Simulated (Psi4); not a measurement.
**B2PLYP/6-31G(d) (density fitting for correlation, spherical functions) run of C2F4 (tetrafluoroethylene)**

Aim: the vertical ionisation energy of C2F4 (tetrafluoroethylene) at B2PLYP/6-31G* (density fitting for correlation, spherical functions), from 2 runs. 

The results are computed with Psi4 1.11.

## (1) Starting point

C2F4: 6 atoms, total charge 0, spin state singlet. As SMILES, `FC(F)=C(F)F`. The coordinates come from a PBE0-D4/def2-TZVP relaxation.

Bond lengths: F1–C2 1.310 Å, C2–F3 1.310 Å, C2–C4 1.320 Å, C4–F5 1.310 Å, C4–F6 1.310 Å. Angles: F1–C2–F3 113.3°, F1–C2–C4 123.4°, F3–C2–C4 123.4°, C2–C4–F5 123.4°, C2–C4–F6 123.4°, F5–C4–F6 113.3°.

## (2) The energy at B2PLYP/6-31G(d) (density fitting for correlation, spherical functions)

Contents of c2f4.xyz:

```xyz
6
C2F4
F      1.169200    -1.134500    -0.708000
C      0.202500    -0.640200     0.025700
F     -0.337500    -1.520600     0.832300
C     -0.188400     0.618800    -0.041100
F      0.351500     1.499300    -0.847600
F     -1.155200     1.113100     0.692600
```

Contents of run.py:

```python
import numpy as np
from ase.calculators.psi4 import Psi4
from ase.io import read

a = read('c2f4.xyz')
calc = Psi4(atoms=a, method='b2plyp', basis='6-31G*', memory='1600MB', num_threads=1, charge=0, multiplicity=1, label='c2f4', reference='rks')
calc.psi4.set_options({'puream': True, 'e_convergence': 1e-09, 'd_convergence': 1e-08, 'scf_type': 'pk', 'dft_radial_points': 99, 'dft_spherical_points': 590, 'num_frozen_docc': 6})
a.calc = calc

print(f'energy: {a.get_potential_energy():.6f} eV')
```

Command:

```bash
$ python run.py
```

c2f4.dat:

```text
[...]
  Running in c1 symmetry.
[...]
  Nuclear repulsion =  245.555220689731556
[...]
  Multiplicity = 1
[...]
  Nalpha       = 24
  Nbeta        = 24
[...]
    Number of basis functions: 84
[...]
   @RKS iter   1:  -474.76905886361840   -2.35007e-01   4.63626e-03 ADIIS/DIIS
[...]
   @RKS iter  10:  -474.81800388009253   -1.19371e-12   2.16440e-09 DIIS
[...]
    Orbital Energies [Eh]
    ---------------------
    Doubly Occupied:
       1A    -25.422719     2A    -25.422669     3A    -25.422655
       4A    -25.422634     5A    -10.817305     6A    -10.816096
       7A     -1.482612     8A     -1.467382     9A     -1.421385
      10A     -1.410512    11A     -0.926817    12A     -0.765146
      13A     -0.717823    14A     -0.704468    15A     -0.656924
      16A     -0.656387    17A     -0.612852    18A     -0.585659
      19A     -0.561245    20A     -0.555641    21A     -0.547000
      22A     -0.536009    23A     -0.528804    24A     -0.310226
[...]
  @RKS Final Energy:  -474.81800388009253
   => Energetics <=
    Nuclear Repulsion Energy =            245.5552206897315557
    One-Electron Energy =               -1147.0581880471786462
    Two-Electron Energy =                 451.9312716666782990
    DFT Exchange-Correlation Energy =     -25.2463081893237025
    Empirical Dispersion Energy =           0.0000000000000000
    VV10 Nonlocal Energy =                  0.0000000000000000
    Total Energy =                       -474.8180038800925331
[...]
 Multipole Moments:
 ------------------------------------------------------------------------------------
     Multipole            Electronic (a.u.)      Nuclear  (a.u.)        Total (a.u.)
 ------------------------------------------------------------------------------------
 L = 1.  Multiply by 2.5417464519 to convert [e a0] to [Debye]
 Dipole X            :          0.0001294            0.0000453            0.0001747
 Dipole Y            :         -0.0000633           -0.0000226           -0.0000859
 Dipole Z            :         -0.0001020           -0.0000226           -0.0001246
 Magnitude           :                                                    0.0002312
[...]
```

On the terminal:

```text
energy: -12928.629401 eV
```

It took 7.2 s on 1 thread of AMD EPYC 9R45 (Zen 5), shared host; peak memory 1 GiB.

## (3) The doublet cation, same level

Contents of c2f4.py:

```python
import psi4

psi4.set_memory('1600 MB')
psi4.set_num_threads(1)
psi4.set_output_file('psi4.out', False)

mol = psi4.geometry("""
1 2
F      1.169200    -1.134500    -0.708000
C      0.202500    -0.640200     0.025700
F     -0.337500    -1.520600     0.832300
C     -0.188400     0.618800    -0.041100
F      0.351500     1.499300    -0.847600
F     -1.155200     1.113100     0.692600
units angstrom
symmetry c1
""")

psi4.set_options({
    'basis': '6-31G*',
    'reference': 'uks',
    'puream': True,
    'e_convergence': 1e-09,
    'd_convergence': 1e-08,
    'scf_type': 'pk',
    'dft_radial_points': 99,
    'dft_spherical_points': 590,
    'num_frozen_docc': 6,
    'maxiter': 200,
})

e_tot, wfn = psi4.energy("B2PLYP", molecule=mol, return_wfn=True)
print('E =', round(e_tot, 9))
for k, v in sorted(psi4.core.scalar_variables().items()):
    print(f'{k:45s} {v:18.10f}')
```

Command:

```bash
$ python c2f4.py
```

psi4.out:

```text
[...]
  Running in c1 symmetry.
[...]
  Nuclear repulsion =  245.555220689731556
[...]
  Multiplicity = 2
[...]
  Nalpha       = 24
  Nbeta        = 23
[...]
    Number of basis functions: 84
[...]
   @UKS iter   1:  -474.36240258221267    1.71649e-01   5.75546e-03 ADIIS/DIIS
[...]
   @UKS iter  13:  -474.45488087896672   -1.02318e-12   5.87725e-09 DIIS
[...]
   @S^2 Observed:                7.525144269E-01
[...]
    Orbital Energies [Eh]
    ---------------------
    Alpha Occupied:
       1A    -25.730418     2A    -25.730369     3A    -25.730353
       4A    -25.730331     5A    -11.183620     6A    -11.182372
       7A     -1.785096     8A     -1.766585     9A     -1.719538
      10A     -1.707563    11A     -1.284639    12A     -1.057927
      13A     -1.016178    14A     -1.001465    15A     -0.973214
      16A     -0.945836    17A     -0.913014    18A     -0.872154
      19A     -0.855845    20A     -0.850141    21A     -0.833683
      22A     -0.832709    23A     -0.815339    24A     -0.655334
    Alpha Virtual:
      25A     -0.242609    26A     -0.162824    27A     -0.086792
[...]
  @UKS Final Energy:  -474.45488087896672
   => Energetics <=
    Nuclear Repulsion Energy =            245.5552206897315557
    One-Electron Energy =               -1132.6558196212513394
    Two-Electron Energy =                 437.6579399716211469
    DFT Exchange-Correlation Energy =     -25.0122219190680504
    Empirical Dispersion Energy =           0.0000000000000000
    VV10 Nonlocal Energy =                  0.0000000000000000
    Total Energy =                       -474.4548808789667191
[...]
 Multipole Moments:
 ------------------------------------------------------------------------------------
     Multipole            Electronic (a.u.)      Nuclear  (a.u.)        Total (a.u.)
 ------------------------------------------------------------------------------------
 L = 1.  Multiply by 2.5417464519 to convert [e a0] to [Debye]
 Dipole X            :          0.0001546            0.0000453            0.0001999
 Dipole Y            :         -0.0000722           -0.0000226           -0.0000949
 Dipole Z            :         -0.0001087           -0.0000226           -0.0001313
 Magnitude           :                                                    0.0002573
[...]
```

Standard output:

```text
E = -474.757217055
B2PLYP DOUBLE-HYBRID CORRECTION ENERGY             -0.3023361762
B2PLYP TOTAL ENERGY                              -474.7572170551
CURRENT ENERGY                                   -474.7572170551
CURRENT REFERENCE ENERGY                         -474.4548808790
DD SOLVATION ENERGY                                 0.0000000000
DFT FUNCTIONAL TOTAL ENERGY                      -474.4548808790
DFT TOTAL ENERGY                                 -474.7572170551
DFT VV10 ENERGY                                     0.0000000000
DFT XC ENERGY                                     -25.0122219191
DOUBLE-HYBRID CORRECTION ENERGY                    -0.3023361762
GRID ELECTRONS ALPHA                               23.9999998884
GRID ELECTRONS BETA                                22.9999998849
GRID ELECTRONS TOTAL                               46.9999997732
NUCLEAR REPULSION ENERGY                          245.5552206897
ONE-ELECTRON ENERGY                             -1132.6558196213
PCM POLARIZATION ENERGY                             0.0000000000
PE ENERGY                                           0.0000000000
SCF ITERATION ENERGY                             -474.4548808790
SCF ITERATIONS                                     13.0000000000
SCF TOTAL ENERGY                                 -474.4548808790
TWO-ELECTRON ENERGY                               437.6579399716
XC GRID RADIAL POINTS                              99.0000000000
XC GRID SPHERICAL POINTS                          590.0000000000
XC GRID TOTAL POINTS                           331355.0000000000
```

Wall time 14 s (1 thread of AMD EPYC 9R45 (Zen 5), shared host); peak memory 0.98 GiB.

## (4) Outcome

Level: B2PLYP/6-31G* (density fitting for correlation, spherical functions), 6 core orbitals frozen.

```
                                                                quantity          value
                                              singlet C2F4: total energy  -475.11837 Eh
                         singlet C2F4: HOMO energy (SCF part's orbitals)       -8.44 eV
                         singlet C2F4: LUMO energy (SCF part's orbitals)        2.79 eV
                       singlet C2F4: HOMO–LUMO gap (SCF part's orbitals)       11.23 eV
                                            doublet cation: total energy  -474.75722 Eh
doublet cation: HOMO energy (SCF part's orbitals) (highest over α and β)      -17.83 eV
 doublet cation: LUMO energy (SCF part's orbitals) (lowest over α and β)      -11.31 eV
                                                    doublet cation: ⟨S²⟩          0.753
                      vertical ionisation energy (to the doublet cation)       9.827 eV
```

The vertical ionisation energy comes to 9.83 eV (948 kJ/mol). −ε(HOMO) before ionisation, 8.44 eV, is 1.39 eV below this ionisation energy.
